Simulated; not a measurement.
The input, for the program:

```yaml
crystal:
  periodic: [false, false, false]
  atoms:
    - {symbol: Ge, position_ang: [0.000000, -0.020660, 0.000000]}
    - {symbol: H, position_ang: [0.000000, 0.744460, -1.349862]}
    - {symbol: H, position_ang: [0.000000, 0.744460, 1.349862]}
basis:
  gaussian: {orbitals: pcseg-2}
total_charge: 1
magnetization: {spin_polarized: false, initial_magnetization: 1}
hamiltonian: {xc: {name: r2SCAN}, pseudopotentials: {relativity: none}}
correlation: {method: ccsd, electrons: outside_noble_gas}
scf: {omitted_lower_state_checks: [cluster_reference]}
```

```sh
$ dft run in.yaml --threads 1 --pin off --events-out ev --progress --plain --max-ram 2393MiB
```

Log:

```
these checks for a lower state are left out or cut short: cluster_reference
447 factors; integrals over basis functions are off by at most 9.8e-4 eV
mean field evaluation 1: about -56540.1468 eV, gradient 1.2e1 eV
mean field evaluation 2: about -56540.1425 eV, gradient 1.2e1 eV
mean field evaluation 4: about -56540.6741 eV, gradient 2.1e0 eV
mean field evaluation 8: about -56540.6863 eV, gradient 3.8e-2 eV
mean field evaluation 16: about -56540.6863 eV, gradient 7.5e-6 eV
mean field -56540.68634607 eV, -2077.8318985643 hartree, gradient 7.5e-6 eV, S^2 0.750000; 0 other end points of the search recorded, 0 dependent functions left out
14 core orbitals not correlated: weight in the atoms' cores, before any rotation towards them, 0.999 or more for the frozen orbitals, at most 0.000 for the correlated occupied ones
reference -56495.64952224 eV, -2076.1768258157 hartree; 3, 2 occupied and 54, 55 virtual orbitals, 447 factors
second order -2.10717998 eV of doubles, -0.20743784 eV of singles
cycle   1  -2.64371121 eV  change   -3.3e-1 eV  update   4.3e-2
cycle   2  -2.77702503 eV  change   -1.3e-1 eV  update   1.5e-2
cycle   3  -2.78028030 eV  change   -3.3e-3 eV  update   3.3e-3
cycle   4  -2.78127322 eV  change   -9.9e-4 eV  update   1.3e-3
cycle   5  -2.78110408 eV  change    1.7e-4 eV  update   4.4e-4
cycle   6  -2.78106070 eV  change    4.3e-5 eV  update   1.3e-4
cycle   7  -2.78110921 eV  change   -4.9e-5 eV  update   4.5e-5
cycle   8  -2.78110967 eV  change   -4.6e-7 eV  update   1.7e-5
cycle   9  -2.78110515 eV  change    4.5e-6 eV  update   4.8e-6
Total energy: -56498.43062739 eV, -2076.2790295448 hartree
Checks for a lower state left out: cluster_reference
```

Ran on 1 thread of Intel Xeon 6975P-C, shared host: 1.8 s wall, 0.18 GiB peak host memory.
